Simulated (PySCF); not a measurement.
# Bond dissociation energies of allyl fluoride

System: allyl fluoride, `C=CCF` (C3H5F). Atom numbers as in the mapped SMILES `[CH2:1]=[CH:2][CH2:3][F:4]`.

Computed at M06-2X/def2-TZVP // PBE0-D3(BJ)/def2-SVP with PySCF (density fitting, grid level 3). Zero-point and thermal terms (298.15 K, 1 bar) come from unscaled PBE0-D3(BJ)/def2-SVP harmonic frequencies, with soft modes damped to free rotors in the entropy.

```
 bond  r / Å         radicals  BDE(298 K) / kJ/mol  BDFE / kJ/mol  D₀ / kJ/mol  Dₑ / kJ/mol
 C3–H  1.106    C=C[CH]F + H•                  350            315          344          380
C3–F4  1.368    [CH2]C=C + F•                  414            374          410          428
C2–C3  1.491  [CH]=C + [CH2]F                  425            370          418          449
 C2–H  1.097     C=[C]CF + H•                  451            414          444          481
 C1–H  1.093    [CH]=CCF + H•                  465            429          458          495
```

Homolysis to relaxed radicals in the gas phase; the table need not hold every single bond outside rings.

Weakest of these: C3–H (350 kJ/mol); strongest: C1–H (465 kJ/mol).

Note: the order of C3–F4 and C2–C3 (ΔE differs by -21, ΔH by -11, ΔG by 4 kJ/mol) hangs on zero-point and thermal terms; radicals beside a multiple bond are drawn in one resonance form, and their spin spreads.

Cost: the PySCF run behind this (9 atoms in its input) took 8.4 min (wall time) on one thread of Arm Neoverse V1, with a peak memory of 0.69 GiB. The host was shared, so the time is rough.
